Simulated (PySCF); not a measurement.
Match the calculated data to a structure.

All candidates are C4H4F2.

| technique | computed result |
| --- | --- |
| Couplings | largest of the computed one-bond spin–spin couplings (means over like bonds): 19F–13C -487.6, 19F–13C -249.9, 13C–1H +173.8 (×2), 13C–1H +157.5 (×2), 13C–13C +88.9, 13C–13C +69.1, 13C–13C +24.0, 13C–13C +6.8 Hz [B3LYP/pcJ-1, spin–dipole term left out for some pairs] |
| 13C NMR | chemical shifts (computed TMS as zero) by class: 140.7 (1 C), 82.8 (1 C), 74.5 (1 C), 26.6 (1 C) ppm [GIAO KT3/pcSseg-2] |
| UV, first state | lowest singlet excitation: 6.42 eV (193 nm, f = 0.000) [TDDFT PBE0/def2-SVPD] |
| Dipole | 2.40 D [PBE0/def2-SVPD] |
| NMR, other nuclei | isotropic shieldings of nuclei other than C and H, by class: 315 (1 F), 405 (1 F) ppm [GIAO KT3/pcSseg-2] |
| Rotational structure | rotational constants A, B, C: 6.469, 2.301, 1.736 GHz [PBE0-D3(BJ)/def2-SVP] |
| 1H NMR | chemical shifts (computed TMS as zero) by class: 5.27 (2 H), 2.27 (2 H) ppm [GIAO KT3/pcSseg-2] |
| XPS | C1s 291.2, C1s 291.6, C1s 293.2, C1s 293.9, F1s 692.8, F1s 693.8 eV [ΔSCF SCAN, pcX-2 on the ionised atom, pcseg-1 elsewhere, spin-free X2C] |

Gas-phase values; electronic properties from PySCF, density fitting. Levels stand in brackets. Isolated species at its PBE0-D3(BJ)/def2-SVP geometry (one conformer only). NMR classes are plain means over equivalent atoms (diastereotopic ones count apart unless rotation or inversion swaps them), as if these changed places fast.

Problem. Which candidate is it?
A. `C#CC(C)(F)F`
B. `FCC1=C(F)C1`
C. `FC1(F)C=CC1`
D. `FCC#CCF`
E. `FC1=CC[C@H]1F`

Solution. B. It is `FCC1=C(F)C1`. Numbering: `[F:1][CH2:2][C:3]1=[C:4]([F:5])[CH2:6]1`. Its formula, C4H4F2, gives 2 degrees of unsaturation: 1 ring and 1 π bond in the structure found. 4 carbons fall into 4 classes; from least to most shielded: vinylic C–F carbon [C4] (140.7 ppm), sp3 C–F carbon [C2] (82.8 ppm), fully substituted alkene carbon [C3] (74.5 ppm), allylic carbon [C6] (26.6 ppm). Hydrogen classes from least to most shielded: 2 H on an sp3 C–F carbon, C2 (5.27 ppm), 2 H on an allylic carbon, C6 (2.27 ppm). The other shieldings belong to: 315 ppm, vinyl fluorine [F5]; 405 ppm, alkyl fluorine [F1]. The couplings run between: -487.6 Hz, vinyl fluorine [F5] and vinylic C–F carbon [C4]; -249.9 Hz, alkyl fluorine [F1] and sp3 C–F carbon [C2]; +173.8 Hz, allylic carbon [C6] and its hydrogen (with 1 like pair); +157.5 Hz, sp3 C–F carbon [C2] and its hydrogen (with 1 like pair); +88.9 Hz, fully substituted alkene carbon [C3] and vinylic C–F carbon [C4]; +69.1 Hz, sp3 C–F carbon [C2] and fully substituted alkene carbon [C3]; +24.0 Hz, vinylic C–F carbon [C4] and allylic carbon [C6]; +6.8 Hz, fully substituted alkene carbon [C3] and allylic carbon [C6]. The core levels belong to: C1s 291.2 eV, fully substituted alkene carbon [C3]; C1s 291.6 eV, allylic carbon [C6]; C1s 293.2 eV, vinylic C–F carbon [C4]; C1s 293.9 eV, sp3 C–F carbon [C2]; F1s 692.8 eV, alkyl fluorine [F1]; F1s 693.8 eV, vinyl fluorine [F5]. The optimised geometry has point group Cs and is an asymmetric top.

The others, at the same levels:
- `C#CC(C)(F)F` fails: its computed 13C shifts are 117.6 (1 C), 75.3 (1 C), 69.1 (1 C), 28.5 (1 C) ppm, 1H shifts are 2.37 (1 H), 1.71 (3 H) ppm and rotational constant A is 5.244 GHz (against 6.469 GHz).
- `FCC#CCF` fails: it has 2 carbon classes against 4; its computed 13C shifts are 86.4 (2 C), 72.8 (2 C) ppm, core binding energies are C1s 291.0 (×2), C1s 294.2 (×2), F1s 692.7 (×2) eV and 1H shifts are 5.19 (4 H) ppm.
- `FC1=CC[C@H]1F` fails: its computed 13C shifts are 155.3 (1 C), 105.0 (1 C), 92.4 (1 C), 32.5 (1 C) ppm, 1H shifts are 5.58 (1 H), 5.07 (1 H), 2.39 (1 H), 2.15 (1 H) ppm and lowest singlet excitation is 6.86 eV (181 nm, f = 0.136) (against 6.42 eV).
- `FC1(F)C=CC1` fails: its computed 13C shifts are 142.9 (1 C), 136.0 (1 C), 124.9 (1 C), 49.6 (1 C) ppm, core binding energies are C1s 291.0, C1s 291.4, C1s 291.4, C1s 295.5, F1s 693.0 (×2) eV and 1H shifts are 6.72 (1 H), 6.24 (1 H), 3.06 (2 H) ppm.

Each candidate is one conformer, not necessarily the lowest. The conformers computed, where there is a choice (atom-mapped SMILES and torsion angles):
- `[F:1][CH2:2][C:3]1=[C:4]([F:5])[CH2:6]1`: F1–C2–C3–C4 -2°

One-bond C–F couplings are unscaled; at this level they come out some 30 % too large in size.

Timing: 13 timed runs behind this (inputs of 10 atoms) took 34 s to 2 min of wall time each (median 62 s), on one thread of Arm Neoverse N1 or Intel Xeon at 2.5 GHz. For example: B3LYP/pcJ-1 indirect spin-spin coupling, 37 s; PBE0-D3(BJ)/def2-SVP geometry optimisation (2 runs), 38 to 39 s each; TDDFT PBE0/def2-SVPD (2 runs), 57 to 81 s each; KT3/pcSseg-2 NMR shielding (5 runs), 62 s to 2 min each. Each time covers all that its run computed. The hosts were shared with other jobs.
